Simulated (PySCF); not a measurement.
Method: PBE-D3(BJ)/def2-TZVP // B3LYP-D3(BJ)/def2-TZVP run with PySCF. Gas-phase values, no solvent. One relaxed conformer stands for a flexible species; it need not be the lowest. 

Reference species (SMILES): `CCC=O` (C–C–C–O torsion 124°) (neutral, multiplicity 1).

```
Item                       Value
----------------------  --------
S1 oscillator strength     0.000
LUMO                    -1.91 eV
```

Changed species: `O=CC(=O)N` (O–C–C–O torsion 180°) (X = carbamoyl; the reference has X = ethyl).

### Question
Give the shifts of the S1 oscillator strength and LUMO.

### Answer
the S1 oscillator strength is nearly the same; the LUMO falls by 1.49 eV, to -3.40 eV.
